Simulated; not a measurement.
## How far each method lies from UCCSDT(Q) for CN⁺, quintet

Geometry: that of the CN, quartet, kept fixed.

```yaml
atoms:
  - { symbol: N, position_ang: [0.0000, 0.0000, 0.0000] }
  - { symbol: C, position_ang: [0.0000, 0.0000, 1.3395] }
```

Basis cc-pVDZ. Only valence electrons are correlated (noble-gas cores frozen), which leaves 8 electrons in 26 orbitals. Prefix R: restricted or restricted open-shell reference; prefix U: unrestricted. Active spaces: valence = (8e, 8o) chosen from the atoms' valence shells.

Full CI isn't at hand for all of this; UCCSDT(Q) serves as the reference, and is uncertain by the last step of the cluster series or more. The frozen core follows each run's orbitals, which can shift R against U totals by a few meV.

For open shells CISD is restricted-active-space CI with the open shells as a complete middle space.

```
UHF ⟨S²⟩                          : 6.008
T1 diagnostic (RCCSD)             : 0.0441
largest doubles amplitude (RCCSD) : 0.098
T1 diagnostic (UCCSD)             : 0.0425
```

**Question.** From what is known of these methods and the diagnostics, rank them by the size of their error in total energy against UCCSDT(Q) in cc-pVDZ, smallest first (an estimate: the text doesn't fix the numbers).
A. RCCSDT(Q)
B. UCCSD(T)
C. UCCSD
D. RHF
E. MRCISD (valence space)

**Answer.** A (4 meV), B (49 meV), E (150 meV), C (201 meV), D (4936 meV).

All errors are against UCCSDT(Q) in cc-pVDZ. Within each family the higher level lies nearer, as is usual though not guaranteed.

Natural occupations of CASSCF (valence space) about the gap: 1.984 1.948 1.010 1.002 0.999 0.983 0.047 0.027; effectively unpaired electrons, Σ n²(2−n)², 4.02.

Cost: 90 timed runs behind this (inputs of 2 atoms) needed 0.12 to 23 s of wall time each (median 1.4 s), on one thread of Arm Neoverse V1. Among them: CCSD(T)/cc-pVDZ (10 runs), 0.99 to 2.8 s each; CCSDT(Q)/cc-pVDZ (10 runs), 3.7 to 23 s each. Launch command: `dft run in.yaml --threads 1 --pin off --events-out ev --progress --plain --max-ram 2393MiB`. This isn't a like-for-like benchmark. The hosts were shared, and the program was a development build.
